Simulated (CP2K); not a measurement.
# CH5BO (SMILES CBO): PM6

Aim: the vertical electron affinity of CH5BO at PM6, from 2 runs. 

Program for the calculation: CP2K 2026.2.

3 further runs of the same task are left out: 1 that didn't finish, 2 set aside as unsound or not needed. Runs told in other sessions of the task aren't counted.

## Step 1: Starting point

The species is CH5BO (8 atoms), meant as a singlet with charge 0. SMILES: `CBO`. The shape is that of a PBE0-D4/def2-TZVP optimisation. This is one conformer, not always the lowest.

Bond lengths: C1–B2 1.559 Å, B2–O3 1.357 Å, C1–H4 1.092 Å, C1–H5 1.096 Å, C1–H6 1.096 Å, B2–H7 1.207 Å, O3–H8 0.960 Å. Angles: C1–B2–O3 119.4°, C1–B2–H7 121.8°, O3–B2–H7 118.7°, B2–C1–H4 113.4°, B2–C1–H5 110.2°, B2–C1–H6 110.2°, B2–O3–H8 113.1°, H4–C1–H5 108.7°, H4–C1–H6 108.7°, H5–C1–H6 105.3°.

## Step 2: A single-point energy at PM6

run.inp reads:

```
&GLOBAL
   PROJECT_NAME run
   RUN_TYPE ENERGY
   PRINT_LEVEL MEDIUM
&END GLOBAL

&FORCE_EVAL
   METHOD Quickstep
   &DFT
      CHARGE 0
      MULTIPLICITY 1
      &QS
         METHOD PM6
         EPS_DEFAULT 1.0E-10
         &SE
            &COULOMB
               CUTOFF [angstrom] 50
               RC_RANGE [angstrom] 0
            &END COULOMB
            &EXCHANGE
               CUTOFF [angstrom] 50
               RC_RANGE [angstrom] 0
            &END EXCHANGE
         &END SE
      &END QS
      &POISSON
         PERIODIC NONE
         POISSON_SOLVER ANALYTIC
      &END POISSON
      &SCF
         SCF_GUESS ATOMIC
         EPS_SCF 1.0E-07
         MAX_SCF 100
         &DIAGONALIZATION
            ALGORITHM STANDARD
         &END DIAGONALIZATION
         &MIXING
            METHOD DIRECT_P_MIXING
            ALPHA 0.4
         &END MIXING
      &END SCF
      &PRINT
         &MOMENTS
            PERIODIC F
            REFERENCE COM
            MAX_MOMENT 1
         &END MOMENTS
         &MO ON
            ENERGIES T
            OCCUPATION_NUMBERS T
            NDIGITS 6
            &EACH
               QS_SCF 0
            &END EACH
            ADD_LAST NUMERIC
         &END MO
         &HIRSHFELD OFF
         &END HIRSHFELD
      &END PRINT
   &END DFT
   &SUBSYS
      &CELL
         ABC [angstrom] 15.2 15.6 13.9
         PERIODIC NONE
      &END CELL
      &COORD
         C     -0.618600     0.710300    -0.324600
         B      0.508800    -0.240100     0.180200
         O      0.240700    -1.558300     0.355600
         H     -1.568300     0.201200    -0.499400
         H     -0.308500     1.205100    -1.251900
         H     -0.780500     1.520100     0.395700
         H      1.620500     0.163100     0.420800
         H      0.998200    -2.058400     0.667700
      &END COORD
      &TOPOLOGY
         &CENTER_COORDINATES
         &END CENTER_COORDINATES
      &END TOPOLOGY
   &END SUBSYS
&END FORCE_EVAL
```

The run is started by

```
OMP_NUM_THREADS=1 cp2k.psmp -i run.inp -o run.out
```

What it wrote:

```text
CP2K| version string:                                       CP2K version 2026.2
 CP2K| Input file name                                                   run.inp

 GLOBAL| Basis set file name                                           BASIS_SET
 GLOBAL| Potential file name                                           POTENTIAL
 GLOBAL| Coordinate file name                                      __STD_INPUT__
 GLOBAL| Method name                                                        CP2K
 GLOBAL| Project name                                                        run
 GLOBAL| Run type                                                         ENERGY
 GLOBAL| FFT library                                                       FFTW3
 GLOBAL| Diagonalization library                                       ScaLAPACK
 GLOBAL| Global print level                                               MEDIUM
 GLOBAL| Total number of message passing processes                             1
 GLOBAL| Number of threads for this process                                    1
 GLOBAL| CPU model name                                                  UNKNOWN

 CELL| Volume [angstrom^3]:                                          3295.968000
 CELL| Vector a [angstrom]:      15.200     0.000     0.000   |a| =    15.200000
 CELL| Vector b [angstrom]:       0.000    15.600     0.000   |b| =    15.600000
 CELL| Vector c [angstrom]:       0.000     0.000    13.900   |c| =    13.900000
 CELL| Angle (b,c), alpha [degree]:                                    90.000000
 CELL| Angle (a,c), beta  [degree]:                                    90.000000
 CELL| Angle (a,b), gamma [degree]:                                    90.000000
 CELL| Numerically orthorhombic:                                             YES
 CELL| Periodicity                                                          NONE

 GENERATE|  Preliminary Number of Bonds generated:                             0
 GENERATE|  Achieved consistency in connectivity generation.

                                   2008 - 2015

 SEMIEMPIRICAL|                             Coulomb Integral cutoff/taper values
 SEMIEMPIRICAL| Cutoff [a.u.]                                             94.486
 SEMIEMPIRICAL| Taper  [a.u.]                                             94.486
 SEMIEMPIRICAL| Range  [a.u.]                                              0.000

 SEMIEMPIRICAL|                            Exchange Integral cutoff/taper values
 SEMIEMPIRICAL| Cutoff [a.u.]                                             94.486
 SEMIEMPIRICAL| Taper  [a.u.]                                             94.486
 SEMIEMPIRICAL| Range  [a.u.]                                              0.000

 ATOMIC KIND INFORMATION

  1. Atomic kind: C                                     Number of atoms:       1

     Orbital Basis Set                                             Carbon_STO-6G

       Number of orbital shell sets:                                           2
       Number of orbital shells:                                               2
       Number of primitive Cartesian functions:                               12
       Number of Cartesian basis functions:                                    4
       Number of spherical basis functions:                                    4
       Norm type:                                                              2

     AE Potential information for                                         Carbon
       Gaussian exponent of the core charge distribution:               3.373250
       Electronic configuration (s p d ...):                       2   2   0   0

  2. Atomic kind: B                                     Number of atoms:       1

     Orbital Basis Set                                              Boron_STO-6G

       Number of orbital shell sets:                                           2
       Number of orbital shells:                                               2
       Number of primitive Cartesian functions:                               12
       Number of Cartesian basis functions:                                    4
       Number of spherical basis functions:                                    4
       Norm type:                                                              2

     AE Potential information for                                          Boron
       Gaussian exponent of the core charge distribution:               2.974420
       Electronic configuration (s p d ...):                       2   1   0   0

  3. Atomic kind: O                                     Number of atoms:       1

     Orbital Basis Set                                             Oxygen_STO-6G

       Number of orbital shell sets:                                           2
       Number of orbital shells:                                               2
       Number of primitive Cartesian functions:                               12
       Number of Cartesian basis functions:                                    4
       Number of spherical basis functions:                                    4
       Norm type:                                                              2

     AE Potential information for                                         Oxygen
       Gaussian exponent of the core charge distribution:               3.753049
       Electronic configuration (s p d ...):                       2   4   0   0

  4. Atomic kind: H                                     Number of atoms:       5

     Orbital Basis Set                                           Hydrogen_STO-6G

       Number of orbital shell sets:                                           1
       Number of orbital shells:                                               1
       Number of primitive Cartesian functions:                                6
       Number of Cartesian basis functions:                                    1
       Number of spherical basis functions:                                    1
       Norm type:                                                              2

     AE Potential information for                                       Hydrogen
       Gaussian exponent of the core charge distribution:              12.500000
       Electronic configuration (s p d ...):                       1   0   0   0

 MOLECULE KIND INFORMATION

 All atoms are their own molecule, skipping detailed information

 TOTAL NUMBERS AND MAXIMUM NUMBERS

  Total number of            - Atomic kinds:                                   4
                             - Atoms:                                          8
                             - Shell sets:                                    11
                             - Shells:                                        11
                             - Primitive Cartesian functions:                 66
                             - Cartesian basis functions:                     17
                             - Spherical basis functions:                     17

  Maximum angular momentum of the orbital basis functions:                     1

 MODULE QUICKSTEP: ATOMIC COORDINATES IN ANGSTROM

   Atom Kind Element         X             Y             Z       Z(eff)     Mass
      1    1 C     6      6.955300      8.779450      6.917500   4.0000  12.0107
      2    2 B     5      8.082700      7.829050      7.422300   3.0000  10.8110
      3    3 O     8      7.814600      6.510850      7.597700   6.0000  15.9994
      4    4 H     1      6.005600      8.270350      6.742700   1.0000   1.0079
      5    4 H     1      7.265400      9.274250      5.990200   1.0000   1.0079
      6    4 H     1      6.793400      9.589250      7.637800   1.0000   1.0079
      7    4 H     1      9.194400      8.232250      7.662900   1.0000   1.0079
      8    4 H     1      8.572100      6.010750      7.909800   1.0000   1.0079

 SCF PARAMETERS         Density guess:                                    ATOMIC
                        --------------------------------------------------------
                        max_scf:                                             100
                        max_scf_history:                                       0
                        max_diis:                                              4
                        --------------------------------------------------------
                        eps_scf:                                        1.00E-07
                        eps_scf_history:                                0.00E+00
                        eps_diis:                                       1.00E-01
                        eps_eigval:                                     1.00E-05
                        --------------------------------------------------------
                        level_shift [a.u.]:                             0.000000
                        --------------------------------------------------------
                        Mixing method:                           DIRECT_P_MIXING
                        --------------------------------------------------------
                        No outer SCF

 PW_GRID| Information for grid number                                          1
 PW_GRID| Cutoff [a.u.]                                                      1.0
 PW_GRID| spherical cutoff:                                                   NO
 PW_GRID|   Bounds   1             -7       7                Points:          15
 PW_GRID|   Bounds   2             -7       7                Points:          15
 PW_GRID|   Bounds   3             -6       5                Points:          12
 PW_GRID| Volume element (a.u.^3)   8.238         Volume (a.u.^3)     22242.2948
 PW_GRID| Grid span                                                    FULLSPACE

 POISSON| Solver                                                        ANALYTIC
 POISSON| Periodicity                                                       NONE

 Extrapolation method: initial_guess

 Number of electrons:                                                         18
 Number of occupied orbitals:                                                  9
 Number of molecular orbitals:                                                 9

 Number of orbital functions:                                                 17
 Number of independent orbital functions:                                     17

 SCF WAVEFUNCTION OPTIMIZATION

  Step     Update method      Time    Convergence         Total energy    Change
  ------------------------------------------------------------------------------
     1 P_Mix/Diag. 0.40E+00    0.0     0.74058840       -15.0035026560 -1.50E+01
     2 P_Mix/Diag. 0.40E+00    0.0     0.44011541       -16.5962070079 -1.59E+00
     3 P_Mix/Diag. 0.40E+00    0.0     0.26230783       -17.7527437567 -1.16E+00
     4 P_Mix/Diag. 0.40E+00    0.0     0.15901436       -18.5224851657 -7.70E-01
     5 P_Mix/Diag. 0.40E+00    0.0     0.10339865       -19.0130517116 -4.91E-01
     6 P_Mix/Diag. 0.40E+00    0.0     0.07314133       -19.3183913524 -3.05E-01
     7 DIIS/Diag.  0.59E-02    0.0     0.07884383       -19.5058883209 -1.87E-01
     8 DIIS/Diag.  0.95E-03    0.0     0.00470996       -19.7949796827 -2.89E-01
     9 DIIS/Diag.  0.34E-02    0.0     0.00422996       -19.7949405414  3.91E-05
    10 DIIS/Diag.  0.28E-02    0.0     0.00524191       -19.7949440742 -3.53E-06
    11 DIIS/Diag.  0.31E-03    0.0     0.00057627       -19.7949861138 -4.20E-05
    12 DIIS/Diag.  0.74E-04    0.0     0.00029254       -19.7949866307 -5.17E-07
    13 DIIS/Diag.  0.26E-04    0.0     0.00009867       -19.7949866931 -6.24E-08
    14 DIIS/Diag.  0.85E-05    0.0     0.00004818       -19.7949867011 -7.98E-09
    15 DIIS/Diag.  0.23E-05    0.0     0.00001092       -19.7949867025 -1.46E-09
    16 DIIS/Diag.  0.37E-06    0.0     0.00000091       -19.7949867026 -8.56E-11
    17 DIIS/Diag.  0.16E-06    0.0     0.00000035       -19.7949867026 -1.49E-12
    18 DIIS/Diag.  0.86E-07    0.0     0.00000016       -19.7949867026 -1.14E-13
    19 DIIS/Diag.  0.69E-07    0.0     0.00000027       -19.7949867026 -3.55E-15
    20 DIIS/Diag.  0.31E-07    0.0     0.00000011       -19.7949867026 -8.53E-14
    21 DIIS/Diag.  0.42E-07    0.0     0.00000007       -19.7949867026  0.00E+00

  *** SCF run converged in    21 steps ***

  Core-core repulsion energy [eV]:                            840.39366082196671
  Core Hamiltonian energy [eV]:                              -880.29522175067348
  Two-electron integral energy [eV]:                         -997.49484134211968
  Electronic energy [eV]:                                   -1379.04264242173349

  Total energy [eV]:                                         -538.64898159976667

  Atomic reference energy [eV]:                               535.27477604552337
  Heat of formation [kcal/mol]:                               -77.81103474324020

 MO| EIGENVALUES AND OCCUPATION NUMBERS
 MO|
 MO|  Index      Eigenvalue [a.u.]        Eigenvalue [eV]             Occupation
 MO|      1              -1.123525             -30.572677               2.000000
 MO|      2              -0.905054             -24.627768               2.000000
 MO|      3              -0.712321             -19.383236               2.000000
 MO|      4              -0.598811             -16.294487               2.000000
 MO|      5              -0.515597             -14.030120               2.000000
 MO|      6              -0.499969             -13.604847               2.000000
 MO|      7              -0.466783             -12.701799               2.000000
 MO|      8              -0.465025             -12.653961               2.000000
 MO|      9              -0.392379             -10.677176               2.000000
 MO| Sum:                                                              18.000000
 MO| E(Fermi):           -0.392379 a.u.        -10.677176 eV

 POPULATION ANALYSIS

  # Atom   Element   Kind        Atomic population                    Net charge
       1      C         1                 4.595934                     -0.595934
       2      B         2                 2.776344                      0.223656
       3      O         3                 6.480569                     -0.480569
       4      H         4                 0.835364                      0.164636
       5      H         4                 0.834370                      0.165630
       6      H         4                 0.834374                      0.165626
       7      H         4                 0.968114                      0.031886
       8      H         4                 0.674931                      0.325069
 # Total charge                          18.000000                      0.000000

 SE_DIPOLE| Dipole type                                             non-periodic
 SE_DIPOLE| Moment [a.u.]          -0.48005372      -0.03537385      -0.13051996
 SE_DIPOLE| Moment [Debye]         -1.22017472      -0.08991134      -0.33174860
 SE_DIPOLE| Derivative [a.u.]       0.00000000       0.00000000       0.00000000

 ENERGY| Total FORCE_EVAL ( QS ) energy [hartree]            -19.794986702595974

 MEMORY| Estimated peak process memory [MiB]                                 138

 -------------------------------------------------------------------------------
 ----                             MULTIGRID INFO                            ----
 -------------------------------------------------------------------------------
 total grid count     :          1806              cutoff [a.u.]            1.00

 -------------------------------------------------------------------------------
 -                                                                             -
 -                                T I M I N G                                  -
 -                                                                             -
 -------------------------------------------------------------------------------
 SUBROUTINE                       CALLS  ASD         SELF TIME        TOTAL TIME
                                MAXIMUM       AVERAGE  MAXIMUM  AVERAGE  MAXIMUM
 CP2K                                 1  1.0    0.002    0.002    0.023    0.023
 qs_energies                          1  2.0    0.000    0.000    0.018    0.018
 scf_env_do_scf                       1  3.0    0.000    0.000    0.017    0.017
 scf_env_do_scf_inner_loop           21  4.0    0.000    0.000    0.017    0.017
 qs_scf_new_mos                      21  5.0    0.000    0.000    0.011    0.011
 calculate_dm_sparse                 21  6.0    0.000    0.000    0.006    0.006
 cp_dbcsr_plus_fm_fm_t               21  7.0    0.000    0.000    0.006    0.006
 dbcsr_multiply_generic              21  8.0    0.000    0.000    0.005    0.005
 qs_ks_update_qs_env                 21  5.0    0.000    0.000    0.004    0.004
 rebuild_ks_matrix                   21  6.0    0.000    0.000    0.004    0.004
 build_se_fock_matrix                21  7.0    0.000    0.000    0.004    0.004
 build_fock_matrix_coulomb           21  8.0    0.001    0.001    0.003    0.003
 qs_init_subsys                       1  2.0    0.000    0.000    0.003    0.003
 make_m2s                            42  9.0    0.000    0.000    0.002    0.002
 copy_dbcsr_to_fm                    21  6.0    0.000    0.000    0.002    0.002
 -------------------------------------------------------------------------------

 -------------------------------------------------------------------------------
```

Wall time 0.22 s (1 thread of Arm Neoverse V2, shared host).

(Part 1 of 2 ends here.)
